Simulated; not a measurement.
**BO₂−: energies up the ladder**

Wanted for BO₂−: energies up the ladder. Charge -1.

Method: the levels named in each step.

## Step 1: The structure to begin with

Bond lengths: O1–B2 1.249 Å, B2–O3 1.249 Å. Angles: O1–B2–O3 180.0°.

Coordinates:

```xyz
3

O     0.0000    0.0000   -1.2488
B     0.0000    0.0000    0.0000
O     0.0000    0.0000    1.2488
```

## Step 2: A rough first relaxation, PBE-D4/def2-SVPD

Input file input.yaml:

```yaml
crystal:
  periodic: [false, false, false]
  atoms:
    - { symbol: O, position_ang: [0.0, 0.0, -1.24884] }
    - { symbol: B, position_ang: [0.0, 0.0, 0.0] }
    - { symbol: O, position_ang: [0.0, 0.0, 1.24884] }
total_charge: -1
basis:
  gaussian: { orbitals: def2-SVPD }
hamiltonian:
  xc: pbe
  dispersion: d4
relax:
  f_tol: 0.03
  max_steps: 200
```

Launch:

```
$ dft run input.yaml --threads 4 --pin off --max-ram 10240MiB --backend cpu --events-out ev --progress --plain --runs-dir out
```

What it wrote, shortened:

```text
Warning: RAYON_NUM_THREADS=4 ignored (pool sized by the plan → 4); use --threads N
[...]
Functional definition: PBE
[...]
529 factors; their error is unknown
[...]
mean field -4766.05153998 eV, -175.1491635484 hartree, gradient 4.3e-6 eV, S^2 0.000000; 0 other end points of the search recorded, 0 dependent functions left out
[...]
reference -4766.05157314 eV, -175.1491647670 hartree; 11, 11 occupied and 55, 55 virtual orbitals, 529 factors
relax step   1: F+E_penalty+E_count = -4766.09119584 eV  Δ(F+E_penalty+E_count) = +0.000e0 eV  max|allowed force component| = 1.860e0 eV/Å  Δτ_max = 0.0000 Å  (25 SCF iters, accepted)
[...]
relax step   2: F+E_penalty+E_count = -4766.13547351 eV  Δ(F+E_penalty+E_count) = -4.428e-2 eV  max|allowed force component| = 4.098e-1 eV/Å  Δτ_max = 0.0198 Å  (26 SCF iters, accepted)
[...]
relax step   3: F+E_penalty+E_count = -4766.13793192 eV  Δ(F+E_penalty+E_count) = -2.458e-3 eV  max|allowed force component| = 2.080e-2 eV/Å  Δτ_max = 0.0057 Å  (28 SCF iters, accepted)
529 factors; their error is unknown
[...]
mean field -4766.09843521 eV, -175.1508869165 hartree, gradient 1.2e-5 eV, S^2 0.000000; 1 other end points of the search recorded, 0 dependent functions left out
[...]
reference -4766.09846835 eV, -175.1508881343 hartree; 11, 11 occupied and 55, 55 virtual orbitals, 529 factors
Total energy: -4766.13796505 eV, -175.1523396114 hartree
Atom 0 at     0.000000    -0.000000    -1.274347 Å, force    -0.000000     0.000000    -0.020802 eV/Å
Atom 1 at    -0.000000     0.000000    -0.000000 Å, force     0.000000    -0.000000     0.000000 eV/Å
Atom 2 at     0.000000     0.000000     1.274347 Å, force     0.000000     0.000000     0.020802 eV/Å
Dipole moment:    -0.000000     0.000000     0.000000 e Å
```

Wall time 1.7 s (4 threads of Arm Neoverse N1, shared host); peak memory 0.1 GiB.

Relaxation path:

| step | energy from step 1 (eV) | largest force component (eV/Å) |
| --- | --- | --- |
| 1 | 0.0000 | 1.8596 |
| 2 | -0.0443 | 0.4098 |
| 3 | -0.0467 | 0.0208 |

Step 1 is the start.

Before: Bond lengths: O1–B2 1.249 Å, B2–O3 1.249 Å. Angles: O1–B2–O3 180.0°.

After: Bond lengths: O1–B2 1.274 Å, B2–O3 1.274 Å. Angles: O1–B2–O3 180.0°.

## Step 3: Relaxation, PBE0-D4/def2-TZVPPD

Input file input.yaml:

```yaml
crystal:
  periodic: [false, false, false]
  atoms:
    - { symbol: O, position_ang: [0.0, 0.0, -1.27434721] }
    - { symbol: B, position_ang: [0.0, 0.0, 0.0] }
    - { symbol: O, position_ang: [0.0, 0.0, 1.27434721] }
total_charge: -1
basis:
  gaussian: { orbitals: def2-TZVPPD.json }
hamiltonian:
  xc: pbe0
  dispersion: d4
relax:
  f_tol: 0.002
  max_steps: 150
```

Launch:

```
$ dft run input.yaml --threads 4 --pin off --max-ram 10240MiB --backend cpu --events-out ev --progress --plain --runs-dir out
```

What it wrote, shortened:

```text
Warning: RAYON_NUM_THREADS=4 ignored (pool sized by the plan → 4); use --threads N
[...]
Functional definition: PBE0
[...]
533 factors; their error is unknown
[...]
mean field -4771.06784601 eV, -175.3335093948 hartree, gradient 4.1e-6 eV, S^2 0.000000; 0 other end points of the search recorded, 0 dependent functions left out
[...]
reference -4771.06787437 eV, -175.3335104372 hartree; 11, 11 occupied and 106, 106 virtual orbitals, 533 factors
relax step   1: F+E_penalty+E_count = -4771.10017416 eV  Δ(F+E_penalty+E_count) = +0.000e0 eV  max|allowed force component| = 9.233e-1 eV/Å  Δτ_max = 0.0000 Å  (26 SCF iters, accepted)
[...]
relax step   4: F+E_penalty+E_count = -4771.11266725 eV  Δ(F+E_penalty+E_count) = -1.551e-7 eV  max|allowed force component| = 4.336e-3 eV/Å  Δτ_max = 0.0001 Å  (19 SCF iters, accepted)
[...]
relax step   5: F+E_penalty+E_count = -4771.11266752 eV  Δ(F+E_penalty+E_count) = -2.611e-7 eV  max|allowed force component| = 9.254e-7 eV/Å  Δτ_max = 0.0001 Å  (19 SCF iters, accepted)
533 factors; their error is unknown
mean field -4771.08028544 eV, -175.3339665354 hartree, gradient 2.1e-5 eV, S^2 0.000000; 1 other end points of the search recorded, 0 dependent functions left out
[...]
reference -4771.08031379 eV, -175.3339675775 hartree; 11, 11 occupied and 106, 106 virtual orbitals, 533 factors
Total energy: -4771.11269587 eV, -175.3351575970 hartree
Atom 0 at    -0.000000    -0.000000    -1.260998 Å, force    -0.000000    -0.000000    -0.000001 eV/Å
Atom 1 at     0.000000     0.000000     0.000000 Å, force     0.000000     0.000000     0.000000 eV/Å
Atom 2 at    -0.000000    -0.000000     1.260998 Å, force    -0.000000    -0.000000     0.000001 eV/Å
Dipole moment:    -0.000000    -0.000000     0.000000 e Å
```

It took 4.6 s on 4 threads of Arm Neoverse N1, shared host; peak memory 0.16 GiB.

The steps of the relaxation:

| step | E - E(step 1) (eV) | largest force component (eV/Å) |
| --- | --- | --- |
| 1 | 0.0000 | 0.9233 |
| 2 | -0.0119 | 0.2034 |
| 3 | -0.0125 | 0.0055 |
| 4 | -0.0125 | 0.0043 |
| 5 | -0.0125 | 0.0000 |

Step 1 is the start.

Before: Bond lengths: O1–B2 1.274 Å, B2–O3 1.274 Å. Angles: O1–B2–O3 180.0°.

After: Bond lengths: O1–B2 1.261 Å, B2–O3 1.261 Å. Angles: O1–B2–O3 180.0°.

## Step 4: Frequencies, PBE0-D4/def2-TZVPPD

Input file input.yaml:

```yaml
crystal:
  periodic: [false, false, false]
  atoms:
    - { symbol: O, position_ang: [0.0, 0.0, -1.26099792] }
    - { symbol: B, position_ang: [0.0, 0.0, 0.0] }
    - { symbol: O, position_ang: [0.0, 0.0, 1.26099792] }
total_charge: -1
basis:
  gaussian: { orbitals: def2-TZVPPD.json }
hamiltonian:
  xc: pbe0
  dispersion: d4
phonons: {}
```

Launch:

```
$ dft run input.yaml --threads 4 --pin off --max-ram 10240MiB --backend cpu --events-out ev --progress --plain --runs-dir out
```

What it wrote, shortened:

```text
Warning: RAYON_NUM_THREADS=4 ignored (pool sized by the plan → 4); use --threads N
[...]
[... 1 set-up line as earlier in the session ...]
[...]
533 factors; their error is unknown
[...]
mean field -4771.08028544 eV, -175.3339665354 hartree, gradient 3.1e-6 eV, S^2 0.000000; 0 other end points of the search recorded, 0 dependent functions left out
[...]
reference -4771.08031379 eV, -175.3339675775 hartree; 11, 11 occupied and 106, 106 virtual orbitals, 533 factors
[...]
533 factors; their error is unknown
[...]
mean field -4771.08027707 eV, -175.3339662279 hartree, gradient 2.8e-6 eV, S^2 0.000000; 0 other end points of the search recorded, 0 dependent functions left out
[...]
reference -4771.08030542 eV, -175.3339672700 hartree; 11, 11 occupied and 106, 106 virtual orbitals, 533 factors
[...]
533 factors; their error is unknown
[...]
mean field -4771.07991752 eV, -175.3339530146 hartree, gradient 2.8e-6 eV, S^2 0.000000; 0 other end points of the search recorded, 0 dependent functions left out
[...]
reference -4771.07994588 eV, -175.3339540568 hartree; 11, 11 occupied and 106, 106 virtual orbitals, 533 factors
[...]
533 factors; their error is unknown
mean field -4771.07991752 eV, -175.3339530146 hartree, gradient 2.8e-6 eV, S^2 0.000000; 0 other end points of the search recorded, 0 dependent functions left out
[...]
reference -4771.07994588 eV, -175.3339540568 hartree; 11, 11 occupied and 106, 106 virtual orbitals, 533 factors
Total energy: -4771.11269587 eV, -175.3351575970 hartree
Atom 0 at     0.000000     0.000000    -1.260998 Å, force    -0.000000    -0.000000    -0.000001 eV/Å
Atom 1 at     0.000000     0.000000     0.000000 Å, force     0.000000     0.000000     0.000000 eV/Å
Atom 2 at     0.000000     0.000000     1.260998 Å, force    -0.000000    -0.000000     0.000001 eV/Å
Dipole moment:     0.000000     0.000000    -0.000000 e Å
Vibrations: 600.47 600.47 1106.41 1990.53 cm⁻¹, zero-point energy 0.266435 eV
```

Wall time 7.8 s (4 threads of Arm Neoverse N1, shared host); peak memory 0.15 GiB.

Harmonic frequencies (cm⁻¹; negative: imaginary): 600, 600, 1106, 1991.

## Step 5: Single point, PBE-D4/def2-TZVPPD

Changes to input.yaml since step 4:

```diff
@@ -10,4 +10,3 @@
 hamiltonian:
-  xc: pbe0
+  xc: pbe
   dispersion: d4
-phonons: {}
```

Launch:

```
$ dft run input.yaml --threads 4 --pin off --max-ram 10240MiB --backend cpu --events-out ev --progress --plain --runs-dir out
```

What it wrote:

```text
Warning: RAYON_NUM_THREADS=4 ignored (pool sized by the plan → 4); use --threads N
Engine: dft, aarch64-unknown-linux-gnu
[... 1 set-up line as earlier in the session ...]
  parameter kappa = 0.804
  parameter beta = 0.06672455060314922
  exchange = pbe_x(kappa = kappa, mu = beta*pi^2/3)
  correlation = pbe_c(beta = beta)
533 factors; their error is unknown
mean field evaluation 1: about -4770.4257 eV, gradient 2.2e1 eV
mean field evaluation 2: about -4766.4221 eV, gradient 5.3e1 eV
mean field evaluation 4: about -4771.2846 eV, gradient 1.1e0 eV
mean field evaluation 8: about -4771.2841 eV, gradient 8.4e-4 eV
mean field -4771.28409358 eV, -175.3414563467 hartree, gradient 4.4e-6 eV, S^2 0.000000; 0 other end points of the search recorded, 0 dependent functions left out
reference -4771.28412967 eV, -175.3414576730 hartree; 11, 11 occupied and 106, 106 virtual orbitals, 533 factors
Total energy: -4771.32371126 eV, -175.3429122695 hartree
```

Run time: 0.58 s. Hardware: 4 threads of Arm Neoverse N1, shared host; peak memory 0.1 GiB.

## Step 6: Single point, r2SCAN-D4/def2-TZVPPD

Changes to input.yaml since step 5:

```diff
@@ -10,3 +10,3 @@
 hamiltonian:
-  xc: pbe
+  xc: r2scan
   dispersion: d4
```

Launch:

```
$ dft run input.yaml --threads 4 --pin off --max-ram 10240MiB --backend cpu --events-out ev --progress --plain --runs-dir out
```

What it wrote:

```text
Warning: RAYON_NUM_THREADS=4 ignored (pool sized by the plan → 4); use --threads N
[... 1 set-up line as earlier in the session ...]
Functional definition: r2SCAN
  parameter k0 = 0.174
  parameter k1 = 0.065
  parameter a1 = 4.9479
  exchange = r2scan_x(k0 = k0, k1 = k1, a1 = a1)
  correlation = r2scan_c
533 factors; their error is unknown
mean field evaluation 1: about -4773.1451 eV, gradient 2.3e1 eV
mean field evaluation 2: about -4770.3510 eV, gradient 4.7e1 eV
mean field evaluation 4: about -4774.0360 eV, gradient 6.8e-1 eV
mean field evaluation 8: about -4774.0365 eV, gradient 1.6e-3 eV
mean field -4774.03645710 eV, -175.4426038402 hartree, gradient 4.0e-5 eV, S^2 0.000000; 0 other end points of the search recorded, 0 dependent functions left out
reference -4774.03647005 eV, -175.4426043160 hartree; 11, 11 occupied and 106, 106 virtual orbitals, 533 factors
Total energy: -4774.04529274 eV, -175.4429285440 hartree
```

Wall time 1.3 s (4 threads of Arm Neoverse N1, shared host); peak memory 0.12 GiB.

## Step 7: Single point, B3LYP-D4/def2-TZVPPD

Changes to input.yaml since step 6:

```diff
@@ -10,3 +10,3 @@
 hamiltonian:
-  xc: r2scan
+  xc: { name: B3LYP }
   dispersion: d4
```

Launch:

```
$ dft run input.yaml --threads 4 --pin off --max-ram 10240MiB --backend cpu --events-out ev --progress --plain --runs-dir out
```

What it wrote:

```text
Warning: RAYON_NUM_THREADS=4 ignored (pool sized by the plan → 4); use --threads N
[... 1 set-up line as earlier in the session ...]
Functional definition: B3LYP
  parameter a0 = 0.2
  parameter ax = 0.72
  parameter ac = 0.81
  exchange = (1 - a0 - ax)*slater_x + ax*b88_x + a0*exact_x
  correlation = (1 - ac)*vwn_rpa_c + ac*lyp_c
533 factors; their error is unknown
mean field evaluation 1: about -4775.7165 eV, gradient 2.4e1 eV
mean field evaluation 2: about -4773.1078 eV, gradient 4.7e1 eV
mean field evaluation 4: about -4776.7003 eV, gradient 2.9e-1 eV
mean field evaluation 8: about -4776.7128 eV, gradient 1.1e-3 eV
mean field -4776.71282242 eV, -175.5409584516 hartree, gradient 4.4e-6 eV, S^2 0.000000; 0 other end points of the search recorded, 0 dependent functions left out
reference -4776.71301530 eV, -175.5409655400 hartree; 11, 11 occupied and 106, 106 virtual orbitals, 533 factors
Total energy: -4776.77759200 eV, -175.5433386897 hartree
```

It took 0.8 s on 4 threads of Arm Neoverse N1, shared host; peak memory 0.14 GiB.

## Step 8: Single point, wB97M-V/def2-TZVPPD

Changes to input.yaml since step 7:

```diff
@@ -10,3 +10,2 @@
 hamiltonian:
-  xc: { name: B3LYP }
-  dispersion: d4
+  xc: { name: wB97M-V }
```

Launch:

```
$ dft run input.yaml --threads 4 --pin off --max-ram 10240MiB --backend cpu --events-out ev --progress --plain --runs-dir out
```

What it wrote, shortened:

```text
Warning: RAYON_NUM_THREADS=4 ignored (pool sized by the plan → 4); use --threads N
[...]
Functional definition: wB97M-V
[...]
  gx(w, u) = 1 - cx + cx01*u + cx10*w
  gss(w, u) = css00 + css04*u^4 + css10*w + css20*w^2 + css43*w^4*u^3
  gos(w, u) = cos00 + cos10*w + (cos20 + cos21*u)*w^2 + (cos60 + cos61*u)*w^6
[...]
      + integral(e_c_pw_mod_opposite_spin*gos(b97_w_opposite, b97_u_opposite)) + vv10(b, c)
533 factors; their error is unknown
165 factors; integrals over basis functions are off by at most 3.3e-5 eV
[...]
mean field -4775.30013491 eV, -175.4890431434 hartree, gradient 1.5e-5 eV, S^2 0.000000; 0 other end points of the search recorded, 0 dependent functions left out
reference -4775.30018038 eV, -175.4890448141 hartree; 11, 11 occupied and 106, 106 virtual orbitals, 533 factors
Total energy: -4775.30018038 eV, -175.4890448141 hartree
```

It took 2.4 s on 4 threads of Arm Neoverse N1, shared host; peak memory 0.19 GiB.

## Step 9: Single point, B2PLYP/def2-TZVPPD

Changes to input.yaml since step 8:

```diff
@@ -10,2 +10,2 @@
 hamiltonian:
-  xc: { name: wB97M-V }
+  xc: { name: B2PLYP }
```

Launch:

```
$ dft run input.yaml --threads 4 --pin off --max-ram 10240MiB --backend cpu --events-out ev --progress --plain --runs-dir out
```

What it wrote, shortened:

```text
Warning: RAYON_NUM_THREADS=4 ignored (pool sized by the plan → 4); use --threads N
[...]
Functional definition: B2PLYP
[...]
729 factors; integrals over basis functions are off by at most 1.4e-3 eV
[...]
mean field -4768.35670885 eV, -175.2338769419 hartree, gradient 1.0e-6 eV, S^2 0.000000; 0 other end points of the search recorded, 0 dependent functions left out
3 core orbitals not correlated: weight in the atoms' cores, before any rotation towards them, 1.000 or more for the frozen orbitals, at most 0.000 for the correlated occupied ones
reference -4768.35683487 eV, -175.2338815730 hartree; 8, 8 occupied and 106, 106 virtual orbitals, 729 factors
second order -19.05123704 eV of doubles, -0.00000000 eV of singles
Total energy: -4773.50066887 eV, -175.4229139859 hartree
```

It took 1.3 s on 4 threads of Arm Neoverse N1, shared host; peak memory 0.15 GiB.

## Step 10: Single point, LDA/def2-TZVPPD

Changes to input.yaml since step 9:

```diff
@@ -10,2 +10,2 @@
 hamiltonian:
-  xc: { name: B2PLYP }
+  xc: lda
```

Launch:

```
$ dft run input.yaml --threads 4 --pin off --max-ram 10240MiB --backend cpu --events-out ev --progress --plain --runs-dir out
```

What it wrote:

```text
Warning: RAYON_NUM_THREADS=4 ignored (pool sized by the plan → 4); use --threads N
[... 1 set-up line as earlier in the session ...]
Functional definition: SPW92
  exchange = slater_x
  correlation = pw_c
533 factors; their error is unknown
mean field evaluation 1: about -4739.4249 eV, gradient 2.0e1 eV
mean field evaluation 2: about -4736.2736 eV, gradient 4.8e1 eV
mean field evaluation 4: about -4740.1378 eV, gradient 1.4e0 eV
mean field evaluation 8: about -4740.1403 eV, gradient 1.2e-3 eV
mean field -4740.14030679 eV, -174.1969432920 hartree, gradient 1.3e-5 eV, S^2 0.000000; 0 other end points of the search recorded, 0 dependent functions left out
reference -4740.14034123 eV, -174.1969445576 hartree; 11, 11 occupied and 106, 106 virtual orbitals, 533 factors
Total energy: -4740.14034123 eV, -174.1969445576 hartree
```

Wall time 0.38 s (4 threads of Arm Neoverse N1, shared host); peak memory 0.1 GiB.

## Step 11: Single point, PBE0-D4/def2-SVPD

Changes to input.yaml since step 10:

```diff
@@ -8,4 +8,5 @@
 basis:
-  gaussian: { orbitals: def2-TZVPPD.json }
+  gaussian: { orbitals: def2-SVPD }
 hamiltonian:
-  xc: lda
+  xc: pbe0
+  dispersion: d4
```

Launch:

```
$ dft run input.yaml --threads 4 --pin off --max-ram 10240MiB --backend cpu --events-out ev --progress --plain --runs-dir out
```

What it wrote:

```text
Warning: RAYON_NUM_THREADS=4 ignored (pool sized by the plan → 4); use --threads N
[... 2 set-up lines as earlier in the session ...]
  parameter a = 0.25
[... 2 set-up lines as earlier in the session ...]
  exchange = (1 - a)*pbe_x(kappa = kappa, mu = beta*pi^2/3) + a*exact_x
[... 1 set-up line as earlier in the session ...]
529 factors; their error is unknown
mean field evaluation 1: about -4765.0551 eV, gradient 2.0e1 eV
mean field evaluation 2: about -4763.5431 eV, gradient 3.6e1 eV
mean field evaluation 4: about -4765.8514 eV, gradient 2.4e-1 eV
mean field evaluation 8: about -4765.8622 eV, gradient 7.1e-4 eV
mean field -4765.86217878 eV, -175.1422046526 hartree, gradient 3.4e-5 eV, S^2 0.000000; 0 other end points of the search recorded, 0 dependent functions left out
reference -4765.86220336 eV, -175.1422055559 hartree; 11, 11 occupied and 55, 55 virtual orbitals, 529 factors
Total energy: -4765.89458544 eV, -175.1433955754 hartree
```

It took 0.38 s on 4 threads of Arm Neoverse N1, shared host; peak memory 0.096 GiB.

## Step 12: Single point, PBE-D4/def2-SVPD

Changes to input.yaml since step 11:

```diff
@@ -10,3 +10,3 @@
 hamiltonian:
-  xc: pbe0
+  xc: pbe
   dispersion: d4
```

Launch:

```
$ dft run input.yaml --threads 4 --pin off --max-ram 10240MiB --backend cpu --events-out ev --progress --plain --runs-dir out
```

What it wrote, shortened:

```text
Warning: RAYON_NUM_THREADS=4 ignored (pool sized by the plan → 4); use --threads N
[... 6 set-up lines as earlier in the session ...]
529 factors; their error is unknown
mean field evaluation 1: about -4765.2709 eV, gradient 2.1e1 eV
mean field evaluation 2: about -4761.2217 eV, gradient 5.2e1 eV
mean field evaluation 4: about -4766.1060 eV, gradient 6.5e-1 eV
mean field evaluation 8: about -4766.0856 eV, gradient 1.3e-3 eV
mean field -4766.08559973 eV, -175.1504152213 hartree, gradient 8.3e-6 eV, S^2 0.000000; 0 other end points of the search recorded, 0 dependent functions left out
reference -4766.08563288 eV, -175.1504164394 hartree; 11, 11 occupied and 55, 55 virtual orbitals, 529 factors
Total energy: -4766.12521447 eV, -175.1518710359 hartree
```

Wall time 0.37 s (4 threads of Arm Neoverse N1, shared host); peak memory 0.085 GiB.

## Step 13: Single point, CCSD(T)/def2-TZVPPD

Changes to input.yaml since step 12:

```diff
@@ -8,5 +8,4 @@
 basis:
-  gaussian: { orbitals: def2-SVPD }
-hamiltonian:
-  xc: pbe
-  dispersion: d4
+  gaussian: { orbitals: def2-TZVPPD.json }
+correlation:
+  method: ccsd_t
```

Launch:

```
$ dft run input.yaml --threads 4 --pin off --max-ram 10240MiB --backend cpu --events-out ev --progress --plain --runs-dir out
```

What it wrote, shortened:

```text
Warning: RAYON_NUM_THREADS=4 ignored (pool sized by the plan → 4); use --threads N
[...]
Functional definition: HF
[...]
729 factors; integrals over basis functions are off by at most 1.4e-3 eV
[...]
mean field -4751.71225621 eV, -174.6222045895 hartree, gradient 1.8e-6 eV, S^2 0.000000; 0 other end points of the search recorded, 0 dependent functions left out
3 core orbitals not correlated: weight in the atoms' cores, before any rotation towards them, 1.000 or more for the frozen orbitals, at most 0.000 for the correlated occupied ones
reference -4751.71225621 eV, -174.6222045895 hartree; 8, 8 occupied and 106, 106 virtual orbitals, 729 factors
second order -15.56955984 eV of doubles, -0.00000000 eV of singles
cycle   1  -14.87900236 eV  change    6.9e-1 eV  update   1.1e-1
[...]
cycle   9  -15.38418605 eV  change   -2.9e-6 eV  update   1.4e-5
perturbative correction -0.68243386 eV, -0.0250789818 hartree
Total energy: -4767.77887612 eV, -175.2126419808 hartree
```

It took 2.2 s on 4 threads of Arm Neoverse N1, shared host; peak memory 0.41 GiB.

## Step 14: Single point, CCSD(T)/def2-QZVPPD

Changes to input.yaml since step 13:

```diff
@@ -8,3 +8,3 @@
 basis:
-  gaussian: { orbitals: def2-TZVPPD.json }
+  gaussian: { orbitals: def2-QZVPPD.json }
 correlation:
```

Launch:

```
$ dft run input.yaml --threads 4 --pin off --max-ram 10240MiB --backend cpu --events-out ev --progress --plain --runs-dir out
```

What it wrote, shortened:

```text
Warning: RAYON_NUM_THREADS=4 ignored (pool sized by the plan → 4); use --threads N
[...]
[... 1 set-up line as earlier in the session ...]
[...]
1185 factors; integrals over basis functions are off by at most 1.1e-3 eV
[...]
mean field -4751.92038486 eV, -174.6298531762 hartree, gradient 1.8e-6 eV, S^2 0.000000; 0 other end points of the search recorded, 0 dependent functions left out
3 core orbitals not correlated: weight in the atoms' cores, before any rotation towards them, 1.000 or more for the frozen orbitals, at most 0.000 for the correlated occupied ones
reference -4751.92038486 eV, -174.6298531762 hartree; 8, 8 occupied and 184, 184 virtual orbitals, 1185 factors
second order -16.73833378 eV of doubles, -0.00000000 eV of singles
cycle   1  -15.89433984 eV  change    8.4e-1 eV  update   1.1e-1
[...]
cycle   9  -16.40912489 eV  change    2.7e-6 eV  update   1.5e-5
perturbative correction -0.75656091 eV, -0.0278031005 hartree
Total energy: -4769.08607065 eV, -175.2606804938 hartree
```

It took 8.6 s on 4 threads of Arm Neoverse N1, shared host; peak memory 1.3 GiB.

## Step 15: Extrapolation to the basis-set limit

CCSD(T)/CBS estimate, frozen core: CCSD(T) correlation extrapolated, from def2-TZVPPD and def2-QZVPPD: mean field -4751.9491 eV, total -4769.9289 eV. The exponents are 7.88 (mean field) and 2.97 (correlation).

(Continued in part 2 of 2.)
